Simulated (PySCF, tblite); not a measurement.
# CH₂O₂: changes of charge, part 3 of 3

tblite 0.8.0 and PySCF 2.14.0. Atoms count from 0.

### Step 27. Single point (CH₂O₂+ (doublet), [O+]=CO): BLYP-D3(BJ)/ma-def2-TZVP

Geometry: PBE0-D3(BJ)/def2-SVP.

The job: settings as JSON, then the geometry in Å.

```
{"job": {"kind": "sp", "xc": "BLYP", "basis": "ma-def2-TZVP", "d3": "d3bj", "grid": 3}, "charge": 1, "multiplicity": 2}
O     -0.774220     1.111718    -0.002526
C     -0.369103    -0.067236    -0.020951
O      0.833166    -0.448687    -0.011669
H     -1.175393    -0.840703    -0.049458
H      1.518110     0.256182     0.014795
```

Log:

```text
final grid: 61904 points
cycle   1  E = -188.1938171002  dE =  1.113e+00  |g| = 1.654e+00  |ddm| = 1.080e+00
cycle   2  E = -177.3066741437  dE =  1.089e+01  |g| = 3.649e+00  |ddm| = 3.376e+00
cycle   3  E = -189.3639094474  dE = -1.206e+01  |g| = 3.624e-01  |ddm| = 3.161e+00
cycle   4  E = -189.3110949258  dE =  5.281e-02  |g| = 5.045e-01  |ddm| = 3.875e-01
cycle   5  E = -189.4024662506  dE = -9.137e-02  |g| = 1.609e-01  |ddm| = 2.161e-01
cycle   6  E = -189.4117672514  dE = -9.301e-03  |g| = 8.538e-02  |ddm| = 7.682e-02
cycle   7  E = -189.4145270801  dE = -2.760e-03  |g| = 1.388e-02  |ddm| = 4.753e-02
cycle   8  E = -189.4145902183  dE = -6.314e-05  |g| = 4.731e-03  |ddm| = 9.589e-03
cycle   9  E = -189.4146001290  dE = -9.911e-06  |g| = 9.596e-04  |ddm| = 3.222e-03
cycle  10  E = -189.4146004663  dE = -3.374e-07  |g| = 3.202e-04  |ddm| = 7.358e-04
cycle  11  E = -189.4146005076  dE = -4.124e-08  |g| = 7.331e-05  |ddm| = 2.104e-04
cycle  12  E = -189.4146005106  dE = -3.053e-09  |g| = 2.029e-05  |ddm| = 7.193e-05
converged SCF energy = -189.4146005106
```

Run time: 5.1 s. Hardware: 1 thread of Arm Neoverse V1, shared host.

### Step 28. Single point (CH₂O₂): BLYP-D3(BJ)/ma-def2-TZVP in dichloromethane

Geometry: PBE0-D3(BJ)/def2-SVP.

The job: settings as JSON, then the geometry in Å.

```
{"job": {"kind": "sp", "xc": "BLYP", "basis": "ma-def2-TZVP", "d3": "d3bj", "grid": 3, "solvent": "dichloromethane"}, "charge": 0, "multiplicity": 1}
O     -0.691524     1.141339     0.009501
C     -0.410855    -0.021032    -0.009581
O      0.828073    -0.509771    -0.012286
H     -1.143506    -0.855245    -0.027594
H      1.433291     0.250159     0.004598
```

Log:

```text
final grid: 61904 points
cycle   1  E = -189.8293159050  dE = -8.552e-05  |g| = 6.309e-02  |ddm| = 2.058e-01
cycle   2  E = -189.8233855002  dE =  5.930e-03  |g| = 1.924e-01  |ddm| = 1.382e-01
cycle   3  E = -189.8300980048  dE = -6.713e-03  |g| = 1.093e-02  |ddm| = 9.740e-02
cycle   4  E = -189.8301128006  dE = -1.480e-05  |g| = 5.533e-03  |ddm| = 6.951e-03
cycle   5  E = -189.8301183637  dE = -5.563e-06  |g| = 7.378e-04  |ddm| = 2.758e-03
cycle   6  E = -189.8301184699  dE = -1.062e-07  |g| = 1.872e-04  |ddm| = 4.526e-04
cycle   7  E = -189.8301184775  dE = -7.640e-09  |g| = 2.517e-05  |ddm| = 1.367e-04
converged SCF energy = -189.8301184775
```

Run time: 1.6 s. Hardware: 1 thread of Arm Neoverse V1, shared host.

### Step 29. Single point (CH₂O₂+ (doublet), [O+]=CO): BLYP-D3(BJ)/ma-def2-TZVP in dichloromethane

Geometry: PBE0-D3(BJ)/def2-SVP.

The job: settings as JSON, then the geometry in Å.

```
{"job": {"kind": "sp", "xc": "BLYP", "basis": "ma-def2-TZVP", "d3": "d3bj", "grid": 3, "solvent": "dichloromethane"}, "charge": 1, "multiplicity": 2}
O     -0.774220     1.111718    -0.002526
C     -0.369103    -0.067236    -0.020951
O      0.833166    -0.448687    -0.011669
H     -1.175393    -0.840703    -0.049458
H      1.518110     0.256182     0.014795
```

Log:

```text
final grid: 61904 points
cycle   1  E = -189.5218284895  dE = -3.525e-04  |g| = 3.031e-02  |ddm| = 1.033e-01
cycle   2  E = -189.5201610822  dE =  1.667e-03  |g| = 7.313e-02  |ddm| = 4.965e-02
cycle   3  E = -189.5221794985  dE = -2.018e-03  |g| = 8.691e-03  |ddm| = 3.456e-02
cycle   4  E = -189.5221986544  dE = -1.916e-05  |g| = 4.593e-03  |ddm| = 6.080e-03
cycle   5  E = -189.5222065680  dE = -7.914e-06  |g| = 2.944e-04  |ddm| = 2.226e-03
cycle   6  E = -189.5222066057  dE = -3.774e-08  |g| = 8.153e-05  |ddm| = 2.402e-04
cycle   7  E = -189.5222066093  dE = -3.585e-09  |g| = 1.942e-05  |ddm| = 7.015e-05
converged SCF energy = -189.5222066093
```

Run time: 2.7 s. Hardware: 1 thread of Arm Neoverse V1, shared host.

### Step 30. Changes of charge: BLYP-D3(BJ)/ma-def2-TZVP

This step combines the energies above: geometries from PBE0-D3(BJ)/def2-SVP, zero-point and thermal terms from PBE0-D3(BJ)/def2-SVP.

The job: settings as JSON, then the geometry in Å.

```
{"job": {"kind": "rx", "dirs": [1], "geom": {"xc": "PBE0", "basis": "def2-SVP", "d3": "d3bj", "grid": 1}, "hess": 1, "level": {"xc": "BLYP", "basis": "ma-def2-TZVP", "d3": "d3bj", "grid": 3, "solvents": ["dichloromethane"]}}, "charge": 0, "multiplicity": 1}
O     -0.691524     1.141339     0.009501
C     -0.410855    -0.021032    -0.009581
O      0.828073    -0.509771    -0.012286
H     -1.143506    -0.855245    -0.027594
H      1.433291     0.250159     0.004598
```

Output (the driver's rows laid out field by field):

```text
ionisation and electron attachment, BLYP-D3(BJ)/ma-def2-TZVP // PBE0-D3(BJ)/def2-SVP

row 1
  change                  oxidation
  charge                  1
  multiplicity            2
  vertical_ev             11.2319
  vertical_s2             0.754
  formula                 CH2O2
  smiles                  [O+]=CO
  kept                    yes
  pieces                  1
  point_group             Cs
  adiabatic_electronic_ev 11.0746
  adiabatic_ev            11.0237
  free_energy_ev          11.0046
  s2                      0.753
  bonds_moved             1 2 1.332 1.261; 0 1 1.196 1.247; 2 4 0.972 0.983; 1 3 1.11 1.118
  spin_on                 0 O 0.895
  charge_moved            0 O 0.48; 2 O 0.201; 3 H 0.162
  vertical_back_ev        10.7739
  relaxation_parent_ev    0.3007
  relaxation_ion_ev       0.1572
  reorganisation_ev       0.4579
  solution                solvent dichloromethane, absolute_potential_v 8.3087, solvation_parent_kj -22.4, solvation_ion_kj -282.52
```

Wall time 21 s (1 thread of Arm Neoverse V1, shared host).

Energy taken up on oxidation, or given off on reduction (eV; adiabatic with zero-point energy):

| change | product | vertical | adiabatic | free energy | reorganisation | ⟨S²⟩ |
| --- | --- | --- | --- | --- | --- | --- |
| oxidation (multiplicity 2) | [O+]=CO | 11.23 | 11.02 | 11.00 | 0.46 | 0.75 |

On oxidation to multiplicity 2 charge changes most on O0 (+0.48 e), O2 (+0.20 e), H3 (+0.16 e); the spin sits on O0 (0.90); the bond C1–O2 goes from 1.332 to 1.261 Å; the absolute potential is 8.31 V in dichloromethane.

### Step 31. Single point (CH2O2): HSE06/def2-TZVPD

Geometry: PBE0-D3(BJ)/def2-SVP.

The job: settings as JSON, then the geometry in Å.

```
{"job": {"kind": "sp", "xc": "HSE06", "basis": "def2-TZVPD", "grid": 2, "scf": {"damp": 0.5}}, "charge": 0, "multiplicity": 1}
O     -0.691524     1.141339     0.009501
C     -0.410855    -0.021032    -0.009581
O      0.828073    -0.509771    -0.012286
H     -1.143506    -0.855245    -0.027594
H      1.433291     0.250159     0.004598
```

Log:

```text
damping 0.50 in the first 6 cycles
final grid: 44368 points
cycle   1  E = -189.5168634305  dE =  5.346e-01  |g| = 8.902e-01  |ddm| = 1.645e+00
cycle   2  E = -189.6304207881  dE = -1.136e-01  |g| = 4.133e-01  |ddm| = 5.964e-01
cycle   3  E = -189.6489082942  dE = -1.849e-02  |g| = 2.302e-01  |ddm| = 2.711e-01
cycle   4  E = -189.6548249093  dE = -5.917e-03  |g| = 1.545e-01  |ddm| = 1.838e-01
cycle   5  E = -189.6571299340  dE = -2.305e-03  |g| = 1.008e-01  |ddm| = 1.161e-01
cycle   6  E = -189.6484407239  dE =  8.689e-03  |g| = 2.411e-01  |ddm| = 1.622e-01
cycle   7  E = -189.6064073353  dE =  4.203e-02  |g| = 5.417e-01  |ddm| = 3.643e-01
cycle   8  E = -189.6589695907  dE = -5.256e-02  |g| = 1.523e-02  |ddm| = 2.491e-01
cycle   9  E = -189.6589990406  dE = -2.945e-05  |g| = 8.721e-03  |ddm| = 1.049e-02
cycle  10  E = -189.6590119054  dE = -1.286e-05  |g| = 8.620e-04  |ddm| = 4.120e-03
cycle  11  E = -189.6590120758  dE = -1.703e-07  |g| = 2.393e-04  |ddm| = 5.725e-04
cycle  12  E = -189.6590120881  dE = -1.228e-08  |g| = 2.262e-05  |ddm| = 1.645e-04
cycle  13  E = -189.6590120882  dE = -1.114e-10  |g| = 4.297e-06  |ddm| = 1.810e-05
converged SCF energy = -189.6590120882
```

It took 5 s on 1 thread of Arm Neoverse V1, shared host.

### Step 32. Single point (CH₂O₂+ (doublet)): HSE06/def2-TZVPD

Geometry: PBE0-D3(BJ)/def2-SVP, that of another charge or spin state.

The job: settings as JSON, then the geometry in Å.

```
{"job": {"kind": "sp", "xc": "HSE06", "basis": "def2-TZVPD", "grid": 2, "scf": {"damp": 0.5}}, "charge": 1, "multiplicity": 2}
O     -0.691524     1.141339     0.009501
C     -0.410855    -0.021032    -0.009581
O      0.828073    -0.509771    -0.012286
H     -1.143506    -0.855245    -0.027594
H      1.433291     0.250159     0.004598
```

Log:

```text
damping 0.50 in the first 6 cycles
final grid: 44368 points
cycle   1  E = -189.1368965221  dE =  9.146e-01  |g| = 4.746e-01  |ddm| = 1.187e+00
cycle   2  E = -189.2211927569  dE = -8.430e-02  |g| = 2.257e-01  |ddm| = 3.396e-01
cycle   3  E = -189.2379958356  dE = -1.680e-02  |g| = 9.345e-02  |ddm| = 1.341e-01
cycle   4  E = -189.2414349169  dE = -3.439e-03  |g| = 4.271e-02  |ddm| = 5.992e-02
cycle   5  E = -189.2422258523  dE = -7.909e-04  |g| = 1.995e-02  |ddm| = 2.533e-02
cycle   6  E = -189.2424252368  dE = -1.994e-04  |g| = 2.106e-02  |ddm| = 2.502e-02
cycle   7  E = -189.2421811857  dE =  2.441e-04  |g| = 3.427e-02  |ddm| = 2.506e-02
cycle   8  E = -189.2426079883  dE = -4.268e-04  |g| = 2.342e-03  |ddm| = 1.547e-02
cycle   9  E = -189.2426081317  dE = -1.434e-07  |g| = 3.388e-03  |ddm| = 3.132e-03
cycle  10  E = -189.2426130388  dE = -4.907e-06  |g| = 2.380e-04  |ddm| = 1.910e-03
cycle  11  E = -189.2426131301  dE = -9.134e-08  |g| = 8.656e-05  |ddm| = 4.840e-04
cycle  12  E = -189.2426131363  dE = -6.226e-09  |g| = 2.048e-05  |ddm| = 1.078e-04
converged SCF energy = -189.2426131363
```

It took 8 s on 1 thread of Arm Neoverse V1, shared host; peak memory 0.5 GiB.

### Step 33. Single point (CH₂O₂): HSE06/def2-TZVPD

Geometry: PBE0-D3(BJ)/def2-SVP, that of another charge or spin state.

The job: settings as JSON, then the geometry in Å.

```
{"job": {"kind": "sp", "xc": "HSE06", "basis": "def2-TZVPD", "grid": 2, "scf": {"damp": 0.5}}, "charge": 0, "multiplicity": 1}
O     -0.774220     1.111718    -0.002526
C     -0.369103    -0.067236    -0.020951
O      0.833166    -0.448687    -0.011669
H     -1.175393    -0.840703    -0.049458
H      1.518110     0.256182     0.014795
```

Log:

```text
damping 0.50 in the first 6 cycles
final grid: 44368 points
cycle   1  E = -189.4926964586  dE =  5.607e-01  |g| = 9.122e-01  |ddm| = 1.648e+00
cycle   2  E = -189.6048367283  dE = -1.121e-01  |g| = 4.971e-01  |ddm| = 6.549e-01
cycle   3  E = -189.6269696258  dE = -2.213e-02  |g| = 3.248e-01  |ddm| = 3.606e-01
cycle   4  E = -189.6368734168  dE = -9.904e-03  |g| = 2.422e-01  |ddm| = 2.715e-01
cycle   5  E = -189.6418038533  dE = -4.930e-03  |g| = 1.732e-01  |ddm| = 1.918e-01
cycle   6  E = -189.6110393111  dE =  3.076e-02  |g| = 4.422e-01  |ddm| = 2.924e-01
cycle   7  E = -189.4716199593  dE =  1.394e-01  |g| = 9.870e-01  |ddm| = 6.605e-01
cycle   8  E = -189.6470934134  dE = -1.755e-01  |g| = 4.091e-02  |ddm| = 4.426e-01
cycle   9  E = -189.6472951907  dE = -2.018e-04  |g| = 2.733e-02  |ddm| = 3.062e-02
cycle  10  E = -189.6474194461  dE = -1.243e-04  |g| = 3.029e-03  |ddm| = 1.232e-02
cycle  11  E = -189.6474213519  dE = -1.906e-06  |g| = 7.618e-04  |ddm| = 1.960e-03
cycle  12  E = -189.6474214690  dE = -1.171e-07  |g| = 1.115e-04  |ddm| = 5.350e-04
cycle  13  E = -189.6474214714  dE = -2.450e-09  |g| = 1.935e-05  |ddm| = 6.420e-05
converged SCF energy = -189.6474214714
```

Wall time 5.1 s (1 thread of Arm Neoverse V1, shared host).

### Step 34. Single point (CH2O2+ (doublet), [O+]=CO): HSE06/def2-TZVPD

Geometry: PBE0-D3(BJ)/def2-SVP.

The job: settings as JSON, then the geometry in Å.

```
{"job": {"kind": "sp", "xc": "HSE06", "basis": "def2-TZVPD", "grid": 2, "scf": {"damp": 0.5}}, "charge": 1, "multiplicity": 2}
O     -0.774220     1.111718    -0.002526
C     -0.369103    -0.067236    -0.020951
O      0.833166    -0.448687    -0.011669
H     -1.175393    -0.840703    -0.049458
H      1.518110     0.256182     0.014795
```

Log:

```text
damping 0.50 in the first 6 cycles
final grid: 44368 points
cycle   1  E = -189.1473050742  dE =  9.061e-01  |g| = 4.709e-01  |ddm| = 1.190e+00
cycle   2  E = -189.2314130855  dE = -8.411e-02  |g| = 2.183e-01  |ddm| = 3.280e-01
cycle   3  E = -189.2471973691  dE = -1.578e-02  |g| = 8.856e-02  |ddm| = 1.263e-01
cycle   4  E = -189.2503435715  dE = -3.146e-03  |g| = 4.289e-02  |ddm| = 5.696e-02
cycle   5  E = -189.2510931575  dE = -7.496e-04  |g| = 2.098e-02  |ddm| = 2.620e-02
cycle   6  E = -189.2511477702  dE = -5.461e-05  |g| = 2.782e-02  |ddm| = 2.660e-02
cycle   7  E = -189.2503496957  dE =  7.981e-04  |g| = 5.388e-02  |ddm| = 3.885e-02
cycle   8  E = -189.2514586316  dE = -1.109e-03  |g| = 4.307e-03  |ddm| = 2.581e-02
cycle   9  E = -189.2514655736  dE = -6.942e-06  |g| = 1.993e-03  |ddm| = 2.807e-03
cycle  10  E = -189.2514688296  dE = -3.256e-06  |g| = 2.996e-04  |ddm| = 2.290e-03
cycle  11  E = -189.2514689956  dE = -1.659e-07  |g| = 1.085e-04  |ddm| = 7.121e-04
cycle  12  E = -189.2514690052  dE = -9.628e-09  |g| = 2.234e-05  |ddm| = 1.422e-04
converged SCF energy = -189.2514690052
```

Wall time 7.8 s (1 thread of Arm Neoverse V1, shared host); peak memory 0.5 GiB.

### Step 35. Single point (CH₂O₂): HSE06/def2-TZVPD in dimethylsulfoxide

Geometry: PBE0-D3(BJ)/def2-SVP.

The job: settings as JSON, then the geometry in Å.

```
{"job": {"kind": "sp", "xc": "HSE06", "basis": "def2-TZVPD", "grid": 2, "solvent": "dimethylsulfoxide", "scf": {"damp": 0.5}}, "charge": 0, "multiplicity": 1}
O     -0.691524     1.141339     0.009501
C     -0.410855    -0.021032    -0.009581
O      0.828073    -0.509771    -0.012286
H     -1.143506    -0.855245    -0.027594
H      1.433291     0.250159     0.004598
```

Log:

```text
damping 0.50 in the first 6 cycles
final grid: 44368 points
cycle   1  E = -189.5375382279  dE =  5.141e-01  |g| = 8.695e-01  |ddm| = 1.644e+00
cycle   2  E = -189.6487811768  dE = -1.112e-01  |g| = 3.530e-01  |ddm| = 5.312e-01
cycle   3  E = -189.6641671817  dE = -1.539e-02  |g| = 1.637e-01  |ddm| = 2.125e-01
cycle   4  E = -189.6677405404  dE = -3.573e-03  |g| = 9.357e-02  |ddm| = 1.200e-01
cycle   5  E = -189.6687325941  dE = -9.921e-04  |g| = 5.092e-02  |ddm| = 6.239e-02
cycle   6  E = -189.6670264480  dE =  1.706e-03  |g| = 1.111e-01  |ddm| = 7.595e-02
cycle   7  E = -189.6594531624  dE =  7.573e-03  |g| = 2.360e-01  |ddm| = 1.538e-01
cycle   8  E = -189.6692099819  dE = -9.757e-03  |g| = 4.744e-03  |ddm| = 1.038e-01
cycle   9  E = -189.6692136009  dE = -3.619e-06  |g| = 1.335e-03  |ddm| = 2.451e-03
cycle  10  E = -189.6692139047  dE = -3.038e-07  |g| = 1.439e-04  |ddm| = 6.897e-04
cycle  11  E = -189.6692139085  dE = -3.793e-09  |g| = 4.821e-05  |ddm| = 8.995e-05
converged SCF energy = -189.6692139085
```

It took 3.1 s on 1 thread of Arm Neoverse V1, shared host; peak memory 0.5 GiB.

### Step 36. Single point (CH₂O₂+ (doublet), [O+]=CO): HSE06/def2-TZVPD in dimethylsulfoxide

Geometry: PBE0-D3(BJ)/def2-SVP.

The job: settings as JSON, then the geometry in Å.

```
{"job": {"kind": "sp", "xc": "HSE06", "basis": "def2-TZVPD", "grid": 2, "solvent": "dimethylsulfoxide", "scf": {"damp": 0.5}}, "charge": 1, "multiplicity": 2}
O     -0.774220     1.111718    -0.002526
C     -0.369103    -0.067236    -0.020951
O      0.833166    -0.448687    -0.011669
H     -1.175393    -0.840703    -0.049458
H      1.518110     0.256182     0.014795
```

Log:

```text
damping 0.50 in the first 6 cycles
final grid: 44368 points
cycle   1  E = -189.2768160726  dE =  7.768e-01  |g| = 4.496e-01  |ddm| = 1.189e+00
cycle   2  E = -189.3540135497  dE = -7.720e-02  |g| = 1.934e-01  |ddm| = 3.018e-01
cycle   3  E = -189.3668422282  dE = -1.283e-02  |g| = 7.460e-02  |ddm| = 1.108e-01
cycle   4  E = -189.3692466700  dE = -2.404e-03  |g| = 3.503e-02  |ddm| = 4.735e-02
cycle   5  E = -189.3698341598  dE = -5.875e-04  |g| = 1.754e-02  |ddm| = 2.110e-02
cycle   6  E = -189.3700698852  dE = -2.357e-04  |g| = 1.348e-02  |ddm| = 2.230e-02
cycle   7  E = -189.3699928178  dE =  7.707e-05  |g| = 2.103e-02  |ddm| = 1.636e-02
cycle   8  E = -189.3701582528  dE = -1.654e-04  |g| = 2.324e-03  |ddm| = 9.993e-03
cycle   9  E = -189.3701605755  dE = -2.323e-06  |g| = 2.499e-03  |ddm| = 2.674e-03
cycle  10  E = -189.3701634336  dE = -2.858e-06  |g| = 2.622e-04  |ddm| = 1.660e-03
cycle  11  E = -189.3701636043  dE = -1.707e-07  |g| = 7.414e-05  |ddm| = 6.609e-04
cycle  12  E = -189.3701636093  dE = -4.990e-09  |g| = 1.788e-05  |ddm| = 1.023e-04
converged SCF energy = -189.3701636093
```

Run time: 6.4 s. Hardware: 1 thread of Arm Neoverse V1, shared host; peak memory 0.5 GiB.

### Step 37. Changes of charge: HSE06/def2-TZVPD

This step combines the energies above: geometries from PBE0-D3(BJ)/def2-SVP, zero-point and thermal terms from PBE0-D3(BJ)/def2-SVP.

The job: settings as JSON, then the geometry in Å.

```
{"job": {"kind": "rx", "dirs": [1], "geom": {"xc": "PBE0", "basis": "def2-SVP", "d3": "d3bj", "grid": 1}, "hess": 1, "level": {"xc": "HSE06", "basis": "def2-TZVPD", "scf": {"damp": 0.5}, "solvents": ["dimethylsulfoxide"]}}, "charge": 0, "multiplicity": 1}
O     -0.691524     1.141339     0.009501
C     -0.410855    -0.021032    -0.009581
O      0.828073    -0.509771    -0.012286
H     -1.143506    -0.855245    -0.027594
H      1.433291     0.250159     0.004598
```

Output (the driver's rows laid out field by field):

```text
ionisation and electron attachment, HSE06/def2-TZVPD // PBE0-D3(BJ)/def2-SVP

row 1
  change                  oxidation
  charge                  1
  multiplicity            2
  vertical_ev             11.3308
  vertical_s2             0.756
  formula                 CH2O2
  smiles                  [O+]=CO
  kept                    yes
  pieces                  1
  point_group             Cs
  adiabatic_electronic_ev 11.0898
  adiabatic_ev            11.0388
  free_energy_ev          11.0198
  s2                      0.755
  bonds_moved             1 2 1.332 1.261; 0 1 1.196 1.247; 2 4 0.972 0.983; 1 3 1.11 1.118
  spin_on                 0 O 0.945
  charge_moved            0 O 0.501; 2 O 0.193; 3 H 0.157
  vertical_back_ev        10.7744
  relaxation_parent_ev    0.3154
  relaxation_ion_ev       0.241
  reorganisation_ev       0.5564
  solution                solvent dimethylsulfoxide, absolute_potential_v 8.0676, solvation_parent_kj -26.78, solvation_ion_kj -311.63
```

It took 36 s on 1 thread of Arm Neoverse V1, shared host; peak memory 0.5 GiB.

Energy taken up on oxidation, or given off on reduction (eV; adiabatic with zero-point energy):

| change | product | vertical | adiabatic | free energy | reorganisation | ⟨S²⟩ |
| --- | --- | --- | --- | --- | --- | --- |
| oxidation (multiplicity 2) | [O+]=CO | 11.33 | 11.04 | 11.02 | 0.56 | 0.76 |

On oxidation to multiplicity 2 charge changes most on O0 (+0.50 e), O2 (+0.19 e), H3 (+0.16 e); the spin sits on O0 (0.94); the bond C1–O2 goes from 1.332 to 1.261 Å; the absolute potential is 8.07 V in dimethylsulfoxide.

### Step 38. Outcome

What follows sums up all 3 parts.

| quantity | value |
| --- | --- |
| strongest single infrared mode (GFN2-xTB) | 1811 cm⁻¹, 510 km/mol |
| zero-point energy (GFN2-xTB) | 20.1 kcal/mol |
| point group | Cs |
| rotational constants (main isotopes) | 77.87, 12.22, 10.56 GHz |
| surface potential, least and greatest | -1.47 V and 2.86 V |
| ionisation energy (wB97X-D3(BJ)/ma-def2-TZVP) | vertical 11.50 eV, adiabatic 11.21 eV |
| ionisation energy (wB97X-D3(BJ)/def2-TZVPP) | vertical 11.47 eV, adiabatic 11.17 eV |
| ionisation energy (BLYP-D3(BJ)/ma-def2-TZVP) | vertical 11.23 eV, adiabatic 11.02 eV |
| ionisation energy (HSE06/def2-TZVPD) | vertical 11.33 eV, adiabatic 11.04 eV |

In words: All 9 modes are real, so the xTB geometry is a minimum. The strongest single mode, at 1811 cm⁻¹, moves mainly C1 and O0. Unscaled tight-binding wavenumbers are off by several per cent, some by more. Its intensities can rank the bands wrongly. Over 2 steps the energy fell by 0.014 eV; of the close pairs, C1–H3 changed most, 1.100 to 1.110 Å (PBE0/def2-SVP). At wB97X-D3(BJ)/ma-def2-TZVP, relaxation with the zero-point term after oxidation moves the energy taken up from 11.50 eV (vertical) to 11.21 eV (adiabatic, with zero-point energy).
